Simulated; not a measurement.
2H MoSe₂ was calculated with r²SCAN-D4 (plane waves, PAW).

Rigid layers of the crystal as relaxed at this level are moved apart or together:

```csv
run,k mesh,layer repeat (Å),energy against free layers (meV/Å²),gap on the mesh (eV)
1,12×12×4,6.165,-14.22,0.708
2,12×12×4,6.315,-18.00,0.844
3,12×12×4,6.465,-19.68,0.970
4,12×12×4,6.665,-19.88,1.120
5,12×12×4,6.965,-18.00,1.315
6,12×12×4,7.465,-13.39,1.509
7,12×12×2,8.465,-6.56,1.551
8,12×12×2,10.465,-1.78,1.555
```

The lowest energy of these points lies at a layer repeat of 6.67 Å.

Spin–orbit coupling is not included.
